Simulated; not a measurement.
Input file:

```yaml
crystal:
  periodic: [false, false, false]
  atoms:
    - {symbol: Si, position_ang: [0.117485, -0.004906, 1.629694]}
    - {symbol: Ge, position_ang: [-0.047389, 0.003467, -0.700739]}
    - {symbol: H, position_ang: [0.029232, 1.162993, 2.536131]}
    - {symbol: H, position_ang: [0.112340, -1.276175, 2.554345]}
basis:
  gaussian: {orbitals: STO-3G}
magnetization: {spin_polarized: false, initial_magnetization: 2}
correlation: {method: ccsdt_q, electrons: all}
accuracy: high
```

```sh
$ dft run in.yaml --threads 1 --pin off --events-out ev --progress --plain --max-ram 2393MiB
```

Log:

```
412 factors; integrals over basis functions are off by at most 4.2e-9 eV
mean field evaluation 1: about -63629.3553 eV, gradient 1.1e1 eV
mean field evaluation 2: about -63629.3696 eV, gradient 1.1e1 eV
mean field evaluation 4: about -63630.3345 eV, gradient 1.3e0 eV
mean field evaluation 8: about -63630.4237 eV, gradient 5.4e-4 eV
mean field evaluation 16: about -63630.3215 eV, gradient 1.3e0 eV
mean field evaluation 32: about -63629.4773 eV, gradient 5.8e-1 eV
mean field evaluation 64: about -63626.8788 eV, gradient 3.5e-2 eV
mean field evaluation 96: about -63626.5889 eV, gradient 2.0e0 eV
mean field evaluation 128: about -63622.2730 eV, gradient 2.1e-1 eV
mean field -63630.42267239 eV, -2338.3749029607 hartree, gradient 3.4e-8 eV, S^2 2.000000; 6 other end points of the search recorded, 0 dependent functions left out
mean field evaluation 160: about -63629.5806 eV, gradient 1.6e-1 eV
determinant -63630.42267239 eV, -2338.3749029607 hartree, with singles and doubles -63632.70956450 eV, -2338.4589446957 hartree
determinant -63629.47974934 eV, -2338.3402511779 hartree, with singles and doubles -63631.62365844 eV, -2338.4190383841 hartree
determinant -63627.72372725 eV, -2338.2757185562 hartree, with singles and doubles -63631.55792845 eV, -2338.4166228514 hartree
reference -63630.42267239 eV, -2338.3749029607 hartree; 25, 23 occupied and 4, 6 virtual orbitals, 412 factors
second order -1.54001614 eV of doubles, -0.02623463 eV of singles
Error: with its amplitudes the run needs 2.52 GiB of memory by its plan, which may be too low or too high, and 2.33 GiB are given
refused for memory
```

The run gave no result to rely on (out of memory).

Ran on 1 thread of Arm Neoverse V2, shared host: 2 min wall, 0.95 GiB peak host memory.
